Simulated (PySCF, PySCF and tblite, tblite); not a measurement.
# C₅H₁₁N: a scan of pseudorotation, part 4 of 4

PySCF and tblite. Atoms count from 0. The steps go on from the part before.

## Step 18: Couplings, coordinate held at 288: B3LYP/6-31G*+pcJ-1

Job settings and geometry (Å):

```
{"job": {"kind": "j", "xc": "B3LYP", "basis": {"default": "6-31G*", "H": "pcJ-1"}, "nuclei": ["H"], "every": 4, "pop": false}, "charge": 0, "multiplicity": 1}
C      2.073933    -0.238081    -0.302204
N      0.730667    -0.164003     0.211436
C      0.107684     1.137331     0.068836
C     -1.343772     0.859935     0.448352
C     -1.591034    -0.560686    -0.086371
C     -0.190133    -1.099802    -0.412120
H      2.705623     0.455290     0.252228
H      2.134684     0.011367    -1.375899
H      2.455062    -1.248566    -0.159047
H      0.591291     1.860653     0.727910
H      0.172400     1.510963    -0.969823
H     -1.444472     0.876747     1.532566
H     -2.028098     1.592402     0.024117
H     -2.214282    -0.547363    -0.979629
H     -2.087896    -1.176169     0.660992
H     -0.019087    -2.100551    -0.009727
H     -0.040153    -1.138901    -1.505525
```

Output:

```text
coarse grid: 13312 points
cycle   1  E = -251.9032155516  dE =  6.066e-01  |g| = 4.207e-01  |ddm| = 3.325e+00
cycle   2  E = -251.8777465334  dE =  2.547e-02  |g| = 5.354e-01  |ddm| = 1.080e+00
cycle   3  E = -251.9533246440  dE = -7.558e-02  |g| = 6.818e-02  |ddm| = 6.441e-01
cycle   4  E = -251.9541147080  dE = -7.901e-04  |g| = 2.948e-02  |ddm| = 7.653e-02
cycle   5  E = -251.9542930633  dE = -1.784e-04  |g| = 6.240e-03  |ddm| = 2.708e-02
cycle   6  E = -251.9543007406  dE = -7.677e-06  |g| = 1.767e-03  |ddm| = 7.058e-03
final grid: 126128 points
cycle   7  E = -251.9080098170  dE = -4.315e-05  |g| = 7.898e-03  |ddm| = 2.681e-02
cycle   8  E = -251.9079993510  dE =  1.047e-05  |g| = 1.018e-02  |ddm| = 1.691e-02
cycle   9  E = -251.9080262820  dE = -2.693e-05  |g| = 5.861e-04  |ddm| = 9.935e-03
cycle  10  E = -251.9080263453  dE = -6.339e-08  |g| = 2.534e-04  |ddm| = 6.721e-04
cycle  11  E = -251.9080263585  dE = -1.311e-08  |g| = 5.638e-05  |ddm| = 2.238e-04
cycle  12  E = -251.9080263590  dE = -5.714e-10  |g| = 2.245e-05  |ddm| = 7.030e-05
converged SCF energy = -251.9080263590

Indirect spin-spin couplings (Hz)
  i      j    bonds     total        FC       PSO       DSO        SD
  6 H    7 H    2    -10.843   -10.346     1.881    -2.378         -
  6 H    8 H    2    -14.365   -13.804     1.963    -2.524         -
  6 H   10 H    4      0.264     0.388     0.278    -0.402         -
  6 H   11 H    5     -0.212     0.012     0.522    -0.745         -
  6 H   12 H    5     -0.175     0.171     0.855    -1.201         -
  6 H   13 H    5     -0.420     0.004     1.009    -1.433         -
  6 H   15 H    4     -0.726    -0.204     1.116    -1.638         -
  6 H   16 H    4     -0.993    -0.435     1.194    -1.752         -
  7 H    8 H    2    -11.111   -10.616     1.873    -2.369         -
  7 H   10 H    4      0.848     0.384    -1.050     1.514         -
  7 H   12 H    5     -0.265     0.016     0.653    -0.934         -
  7 H   13 H    5     -0.209    -0.013     0.420    -0.616         -
  7 H   14 H    5     -0.219     0.194     0.976    -1.389         -
  7 H   16 H    4      0.991     0.501    -1.086     1.576         -
  8 H    9 H    4     -0.566    -0.025     1.148    -1.688         -
  8 H   10 H    4     -1.103    -0.552     1.163    -1.714         -
  8 H   11 H    5     -0.344    -0.006     0.796    -1.134         -
  8 H   12 H    5     -0.200     0.242     1.064    -1.506         -
  8 H   13 H    5     -0.282     0.060     0.851    -1.194         -
  8 H   14 H    5     -0.271    -0.004     0.648    -0.915         -
  8 H   16 H    4      0.641     0.628     0.008     0.004         -
  9 H   10 H    2     -8.641    -8.335     1.611    -1.917         -
  9 H   11 H    3      7.819     7.711    -0.101     0.209         -
  9 H   12 H    3      0.071     0.437     0.800    -1.165         -
  9 H   13 H    4     -1.215    -0.601     1.340    -1.954         -
  9 H   15 H    4     -0.253     0.361     1.428    -2.042         -
  9 H   16 H    4     -1.372    -0.729     1.351    -1.993         -
 10 H   11 H    3     11.287    12.155     1.730    -2.598         -
 10 H   12 H    3      6.614     6.504    -0.100     0.210         -
 10 H   13 H    4     -0.242    -0.200     0.013    -0.055         -
 10 H   14 H    4     -1.089    -0.476     1.381    -1.995         -
 10 H   15 H    4     -1.364    -0.709     1.388    -2.043         -
 10 H   16 H    4      0.238    -0.030    -0.634     0.901         -
 11 H   12 H    2    -12.414   -12.036     1.924    -2.302         -
 11 H   13 H    3      8.119     8.898     1.593    -2.372         -
 11 H   14 H    3     12.951    12.731    -0.298     0.519         -
 11 H   15 H    4     -0.602    -0.257     0.692    -1.037         -
 11 H   16 H    4     -0.973    -0.345     1.428    -2.057         -
 12 H   13 H    3     11.298    11.143    -0.161     0.316         -
 12 H   14 H    3      1.382     1.942     1.164    -1.724         -
 12 H   15 H    4     -0.975    -0.353     1.410    -2.032         -
 12 H   16 H    4     -0.727    -0.370     0.739    -1.095         -
 13 H   14 H    2    -13.275   -12.919     1.913    -2.270         -
 13 H   15 H    3      2.033     2.598     1.158    -1.723         -
 13 H   16 H    3     11.933    11.674    -0.415     0.674         -
 14 H   15 H    3     10.790    10.607    -0.250     0.433         -
 14 H   16 H    3      7.379     8.113     1.471    -2.205         -
 15 H   16 H    2     -9.006    -8.708     1.611    -1.909         -
```

It took 26 s on 1 thread of Intel Xeon Platinum 8488C, shared host; peak memory 0.88 GiB.

In short: HOMO -5.68 eV, LUMO 1.29 eV; dipole 0.44 D.

## Step 19: The scan in numbers

Job settings and geometry (Å):

```
{"job": {"smiles": "CN1CCCC1", "charge": 0, "mult": 1, "motion": "pseudorotation", "what": "5-membered ring", "atoms": [1, 2, 3, 4, 5], "ring": [1, 2, 3, 4, 5], "study": "scan", "drives": [{"terms": [["phase", [1, 2, 3, 4, 5], 1]], "values": [0, 18, 36, 54, 72, 90, 108, 126, 144, 162, 180, 198, 216, 234, 252, 270, 288, 306, 324, 342], "periodic": true}], "seed": 279, "jobs": [{"kind": "nmr", "xc": "CAM-B3LYP", "basis": "pcSseg-1", "every": 2}, {"kind": "j", "xc": "B3LYP", "basis": {"default": "6-31G*", "H": "pcJ-1"}, "nuclei": ["H"], "every": 4}], "xc": "CAM-B3LYP", "basis": "pcSseg-1", "kind": "scan"}, "charge": 0, "multiplicity": 1}
C      2.073839    -0.259318    -0.286763
N      0.722790    -0.190074     0.206958
C      0.122332     1.126516     0.105110
C     -1.362362     0.876937     0.382357
C     -1.580900    -0.596473    -0.010327
C     -0.202967    -1.072509    -0.477624
H      2.699393     0.420241     0.290803
H      2.152395     0.011833    -1.353860
H      2.448520    -1.274111    -0.158052
H      0.581101     1.803010     0.828403
H      0.258249     1.554307    -0.905368
H     -1.579270     1.025442     1.438871
H     -1.992450     1.553745    -0.192581
H     -2.325873    -0.706463    -0.796811
H     -1.908575    -1.175387     0.851472
H      0.001560    -2.110053    -0.207571
H     -0.114782    -0.975614    -1.575503
```

Output:

```text
coordinate    xTB      DFT (kcal/mol)
   359.90    0.864    2.826
    17.90    1.119        -
    36.00    1.118    3.948
    54.10    0.861        -
    72.10    0.506    3.349
    90.00    0.331        -
   107.90    0.509    3.342
   125.90    0.861        -
   143.90    1.119    3.940
   162.00    1.119        -
   180.10    0.862    2.818
   198.10    0.527        -
   216.10    0.256    1.078
   234.00    0.088        -
   252.00    0.010    0.005
   270.00    0.000        -
   288.00    0.016    0.000
   306.00    0.088        -
   323.90    0.256    1.067
   341.90    0.526        -
```

Shieldings (ppm) of atoms that vary much, hydrogens weighed ten times:

```tsv
coordinate (°)	DFT energy (kcal/mol)	N1	H10	H16	C3	C4
359.9	2.83	230.3	29.63	29.31	153.4	157.1
36.0	3.95	224.5	29.43	29.17	155.9	159.7
72.1	3.35	212.0	29.16	29.10	160.5	161.1
107.9	3.34	211.6	29.10	29.16	161.1	160.5
143.9	3.94	224.4	29.17	29.43	159.7	155.8
180.1	2.82	230.4	29.31	29.64	157.0	153.4
216.1	1.08	219.3	29.63	29.72	156.5	154.2
252.0	0.01	207.3	29.98	30.02	158.9	156.5
288.0	0.00	207.2	30.04	29.97	156.5	159.0
323.9	1.07	219.1	29.72	29.64	154.3	156.5
```

Couplings (Hz) that vary most among those listed at every point:

```tsv
coordinate (°)	H11–H13	H9–H12	H12–H14	H13–H15	H14–H16	H10–H11
359.9	13.0	0.0	0.3	12.3	0.1	11.3
72.1	7.9	7.9	1.9	12.0	0.2	2.1
143.9	0.1	12.6	12.3	2.0	7.6	0.2
216.1	0.1	8.6	12.6	0.2	11.4	1.5
288.0	8.1	0.1	1.4	2.0	7.4	11.3
```

## Step 20: Outcome

What follows sums up all 4 parts.

| quantity | value |
| --- | --- |
| energy range along the scan | DFT 3.95, xTB 1.12 kcal/mol |
| range of σ(N1) | 207.2 to 230.4 ppm |

**Reading.** The coupling H11–H13 swings from 0.1 to 13.0 Hz along the coordinate. The DFT energy changes by 3.95 kcal/mol over the points computed, against kT of 0.59 kcal/mol at 298 K.
